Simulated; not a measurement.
Basis-set extrapolation for C3H6OS, SMILES `C=C(S)OC` (PBE0-D4/def2-TZVP geometry, frozen core). Multiplicity 1, RHF reference.

|  | def2-TZVPP | def2-QZVPP |
| --- | --- | --- |
| HF | -589.538527 | -589.558757 |
| MP2 correlation | -0.911761 | -0.978208 |
| CCSD(T) correlation | -0.996245 | not run |

Energies in hartree. Use E(X) = E(∞) + A·exp(−7.88·√X) for Hartree–Fock and E(X) = E(∞) + B·X^(−2.97) for correlation, with X = 3 and 4, and add CCSD(T) minus MP2 of the smaller set to the MP2 limit.

What is the CCSD(T) energy at the basis-set limit?

HF limit: -589.558757 + (-0.020230) × 0.13774 = -589.56154. MP2 limit: -0.978208 + (-0.066447) × 0.74074 = -1.02743. Higher-order term: -0.996245 − (-0.911761) = -0.08448. Total: -590.67345 hartree, 364.1 kJ/mol below CCSD(T)/def2-TZVPP.

Wall-clock times of runs on this molecule (11 atoms): PBE0-D4/def2-TZVPP single point, 2.1 s; CCSD(T)/def2-TZVPP single point, 1.7 min. They ran on 4 threads of Arm Neoverse V2. The hosts were shared with other jobs. The program was a development build.
